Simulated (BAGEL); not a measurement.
# C3H4F2 (SMILES CC(F)=CF), step by step

Wanted: the energy (HF/cc-pVDZ), then the energy (NEVPT2(2,2)/cc-pVDZ) of C3H4F2. 

Program for the calculation: BAGEL 1.2.2.

1 further run of the same task is left out (set aside as unsound or not needed).

## Step 1: The system as given

C3H4F2 has 9 atoms, charge 0, and is taken as a singlet. SMILES: `CC(F)=CF`. The C2–F3 distance was set to 1.817 Å, away from the relaxed value.

Bond lengths: C1–C2 1.476 Å, C2–C4 1.323 Å, C4–F5 1.339 Å, C1–H6 1.089 Å, C1–H7 1.093 Å, C1–H8 1.093 Å, C4–H9 1.082 Å. Angles: C1–C2–C4 128.4°, C2–C4–F5 120.9°, C2–C1–H6 110.3°, C2–C1–H7 110.4°, C2–C1–H8 110.3°, C2–C4–H9 124.5°, F5–C4–H9 114.6°, H6–C1–H7 109.0°, H6–C1–H8 109.0°, H7–C1–H8 107.8°. A long bond or contact: C2–F3 1.817 Å.

## Step 2: The energy at HF/cc-pVDZ (density fitting with svp-jkfit) (run 1)

input.json reads:

```json
{ "bagel" : [

{
  "title" : "molecule",
  "basis" : "cc-pvdz.json",
  "df_basis" : "svp-jkfit",
  "geometry" : [
    { "atom" : "C", "xyz" : [ -1.04453667, -1.78594804, -1.30732009 ] },
    { "atom" : "C", "xyz" : [ -0.01047853,  0.29161687,  0.23847588 ] },
    { "atom" : "F", "xyz" : [  3.40887696,  0.57939003,  0.12698960 ] },
    { "atom" : "C", "xyz" : [ -1.24711531,  1.93189914,  1.66295143 ] },
    { "atom" : "F", "xyz" : [ -3.77008866,  1.84950708,  1.84833356 ] },
    { "atom" : "H", "xyz" : [ -3.09545643, -1.83980523, -1.14896104 ] },
    { "atom" : "H", "xyz" : [ -0.27371738, -3.59838436, -0.68314355 ] },
    { "atom" : "H", "xyz" : [ -0.52939733, -1.52989015, -3.29191047 ] },
    { "atom" : "H", "xyz" : [ -0.36329040,  3.41741285,  2.75370135 ] }
  ]
},
{
  "title" : "hf"
},
{
  "title" : "print",
  "file" : "orbitals.molden",
  "orbitals" : "true"
}

]}
```

The basis set cc-pVDZ is read from a file made from the Basis Set Exchange's data (not shown).

Launch:

```console
$ BAGEL_NUM_THREADS=1 BAGEL input.json > input.out
```

The log of the run:

```text
* using 1 threads per process

  ===============================================================
  ===============================================================

  *** Geometry ***

  { "atom" : "C", "xyz" : [     -1.044537,     -1.785948,     -1.307320 ] },
  { "atom" : "C", "xyz" : [     -0.010479,      0.291617,      0.238476 ] },
  { "atom" : "F", "xyz" : [      3.408877,      0.579390,      0.126990 ] },
  { "atom" : "C", "xyz" : [     -1.247115,      1.931899,      1.662951 ] },
  { "atom" : "F", "xyz" : [     -3.770089,      1.849507,      1.848334 ] },
  { "atom" : "H", "xyz" : [     -3.095456,     -1.839805,     -1.148961 ] },
  { "atom" : "H", "xyz" : [     -0.273717,     -3.598384,     -0.683144 ] },
  { "atom" : "H", "xyz" : [     -0.529397,     -1.529890,     -3.291910 ] },
  { "atom" : "H", "xyz" : [     -0.363290,      3.417413,      2.753701 ] },

  Number of auxiliary basis functions:      451

  Since a DF basis is specified, we compute 2- and 3-index integrals:
    o Being stored without compression. Storage requirement is 0.029 GB

  Number of basis functions:       90
  Number of electrons      :       40

    * METHOD: MOLECULE                             0.41

  *** RHF ***

  === Nuclear Repulsion ===
   161.7012333925

      * DIIS with orbital gradients will be used.

  === RHF iteration (cc-pvdz.json) ===
      0       -314.45326940          0.01514740           0.11
      1       -314.58752261          0.01182270           0.10
      2       -314.69956892          0.00205459           0.09
      3       -314.70339656          0.00082849           0.09
      4       -314.70392767          0.00018147           0.09
      5       -314.70397863          0.00008182           0.09
      6       -314.70398799          0.00003463           0.10
      7       -314.70399036          0.00000848           0.10
      8       -314.70399046          0.00000527           0.10
      9       -314.70399049          0.00000173           0.10
     10       -314.70399050          0.00000071           0.09
     11       -314.70399050          0.00000027           0.10
     12       -314.70399050          0.00000015           0.10
     13       -314.70399050          0.00000007           0.10
     14       -314.70399050          0.00000003           0.10
     15       -314.70399050          0.00000001           0.10
     16       -314.70399050          0.00000001           0.10
    * SCF iteration converged.

    * Permanent dipole moment:
           (    1.008946,     0.199193,     0.057861) a.u.

    * METHOD: HF                                   1.91

    * METHOD: PRINT                                0.03

  ===============================================================
```

Run time: 2.6 s. Hardware: 1 thread of Intel Xeon Platinum 8259CL at 2.50GHz (Skylake/Cascade Lake), shared host; peak memory 0.15 GiB.

## Step 3: The energy at NEVPT2(2,2)/cc-pVDZ (density fitting with svp-jkfit) (run 2)

input.json reads:

```json
{ "bagel" : [

{
  "title" : "molecule",
  "basis" : "cc-pvdz.json",
  "df_basis" : "svp-jkfit",
  "angstrom" : false,
  "geometry" : [
    { "atom" : "C", "xyz" : [    -1.04453667,    -1.78594804,    -1.30732009 ] },
    { "atom" : "C", "xyz" : [    -0.01047853,     0.29161687,     0.23847588 ] },
    { "atom" : "F", "xyz" : [     3.40887696,     0.57939003,     0.12698960 ] },
    { "atom" : "C", "xyz" : [    -1.24711531,     1.93189914,     1.66295143 ] },
    { "atom" : "F", "xyz" : [    -3.77008866,     1.84950708,     1.84833356 ] },
    { "atom" : "H", "xyz" : [    -3.09545643,    -1.83980523,    -1.14896104 ] },
    { "atom" : "H", "xyz" : [    -0.27371738,    -3.59838436,    -0.68314355 ] },
    { "atom" : "H", "xyz" : [    -0.52939733,    -1.52989015,    -3.29191047 ] },
    { "atom" : "H", "xyz" : [    -0.36329040,     3.41741285,     2.75370135 ] }
  ]
},

{ "title" : "hf" },

{ "title" : "casscf", "nstate" : 1, "nact" : 2, "nclosed" : 19, "active" : [19, 21], "maxiter" : 200, "natocc" : true },

{ "title" : "nevpt2", "nstate" : 1, "nact" : 2, "nclosed" : 19, "active" : [19, 21], "maxiter" : 200, "natocc" : true, "ncore" : 5 },

{ "title" : "print", "file" : "orbitals.molden", "orbitals" : true }

]}
```

The basis set cc-pVDZ is read from a file made from the Basis Set Exchange's data (not shown).

Launch:

```console
$ BAGEL_NUM_THREADS=1 BAGEL input.json > input.out
```

The log of the run:

```text
* using 1 threads per process

  ===============================================================
  ===============================================================

  *** Geometry ***

  { "atom" : "C", "xyz" : [     -1.044537,     -1.785948,     -1.307320 ] },
  { "atom" : "C", "xyz" : [     -0.010479,      0.291617,      0.238476 ] },
  { "atom" : "F", "xyz" : [      3.408877,      0.579390,      0.126990 ] },
  { "atom" : "C", "xyz" : [     -1.247115,      1.931899,      1.662951 ] },
  { "atom" : "F", "xyz" : [     -3.770089,      1.849507,      1.848334 ] },
  { "atom" : "H", "xyz" : [     -3.095456,     -1.839805,     -1.148961 ] },
  { "atom" : "H", "xyz" : [     -0.273717,     -3.598384,     -0.683144 ] },
  { "atom" : "H", "xyz" : [     -0.529397,     -1.529890,     -3.291910 ] },
  { "atom" : "H", "xyz" : [     -0.363290,      3.417413,      2.753701 ] },

  Number of auxiliary basis functions:      451

  Since a DF basis is specified, we compute 2- and 3-index integrals:
    o Being stored without compression. Storage requirement is 0.029 GB

  Number of basis functions:       90
  Number of electrons      :       40

    * METHOD: MOLECULE                             0.43

  *** RHF ***

  === Nuclear Repulsion ===
   161.7012333925

      * DIIS with orbital gradients will be used.

  === RHF iteration (cc-pvdz.json) ===
      0       -314.45326940          0.01514740           0.11
      1       -314.58752261          0.01182270           0.10
      2       -314.69956892          0.00205459           0.10
      3       -314.70339656          0.00082849           0.10
      4       -314.70392767          0.00018147           0.10
      5       -314.70397863          0.00008182           0.10
      6       -314.70398799          0.00003463           0.10
      7       -314.70399036          0.00000848           0.10
      8       -314.70399046          0.00000527           0.10
      9       -314.70399049          0.00000173           0.10
     10       -314.70399050          0.00000071           0.10
     11       -314.70399050          0.00000027           0.10
     12       -314.70399050          0.00000015           0.10
     13       -314.70399050          0.00000007           0.10
     14       -314.70399050          0.00000003           0.10
     15       -314.70399050          0.00000001           0.10
     16       -314.70399050          0.00000001           0.10
    * SCF iteration converged.

    * Permanent dipole moment:
           (    1.008946,     0.199193,     0.057861) a.u.

    * METHOD: HF                                   1.94

  ---------------------------
      CASSCF calculation
  ---------------------------

    ==== Active orbitals : =====
         Orbital 19
         Orbital 21
    ============================

    * nstate   :      1
    * nclosed  :     19
    * nact     :      2
    * nvirt    :     69
  === CASSCF iteration (cc-pvdz.json) ===

    * Using the second-order algorithm

      0  0      -314.71607400     2.58e-03      0.03

      1  0      -314.73768123     3.29e-03      0.48

      2  0      -314.74893745     1.70e-03      0.54

      3  0      -314.75023941     1.18e-03      0.55

      4  0      -314.75050276     6.09e-04      0.55

      5  0      -314.75056332     2.95e-04      0.55

      6  0      -314.75057702     1.40e-04      0.54

      7  0      -314.75058007     6.58e-05      0.54

      8  0      -314.75058075     3.09e-05      0.78

      9  0      -314.75058090     1.45e-05      0.90

     10  0      -314.75058093     6.81e-06      0.57

     11  0      -314.75058094     3.20e-06      0.54

     12  0      -314.75058094     1.50e-06      0.53

     13  0      -314.75058094     7.03e-07      0.51

     14  0      -314.75058094     3.30e-07      0.48

     15  0      -314.75058094     1.55e-07      0.45

     16  0      -314.75058094     7.25e-08      0.42

     17  0      -314.75058094     3.40e-08      0.39

     18  0      -314.75058094     1.59e-08      0.36

     19  0      -314.75058094     7.48e-09      0.37

    * Second-order optimization converged. *

     guess   0:   closed 1.                   open ..

  === FCI iteration ===

      0  0      -314.69828165     1.14e-01      0.00
      1  0      -314.74740433     2.26e-02      0.00
      2  0 *    -314.75058094     7.36e-16      0.00

     * ci vector, state   0, <S^2> = 0.0000
       2.     0.9740476272
       .2    -0.2263431466

    * METHOD: CASSCF                              10.28

    * freezing 5 orbitals

  === DF-NEVPT2 calculation ===

    * 3-index integral transformation done
    * assembly done

      NEVPT2 correlation energy:   -0.7387586942      0.35

          (+0)     -0.6124349395
          (+0)'    -0.0479102152
          (+1)     -0.0207536877
          (+1)'    -0.0000000000
          (+2)     -0.0011456644
          (-1)     -0.0529531823
          (-1)'     0.0000000000
          (-2)     -0.0035610051

      NEVPT2 total energy:       -315.4893396330

    * METHOD: NEVPT2                               0.53

    * METHOD: PRINT                                0.02

  ===============================================================
```

Wall time 14 s (1 thread of Intel Xeon Platinum 8259CL at 2.50GHz (Skylake/Cascade Lake), shared host); peak memory 0.15 GiB.

## Step 4: What came out

| quantity | value |
| --- | --- |
| run 1, HF/cc-pVDZ: total energy | -314.70399 Eh |
| run 1, HF/cc-pVDZ: dipole moment | 2.62 D |
| run 1, HF/cc-pVDZ: HOMO energy | -11.10 eV |
| run 1, HF/cc-pVDZ: LUMO energy | 2.90 eV |
| run 1, HF/cc-pVDZ: HOMO–LUMO gap | 14.00 eV |
| run 2, NEVPT2(2,2)/cc-pVDZ: total energy | -315.48934 Eh |
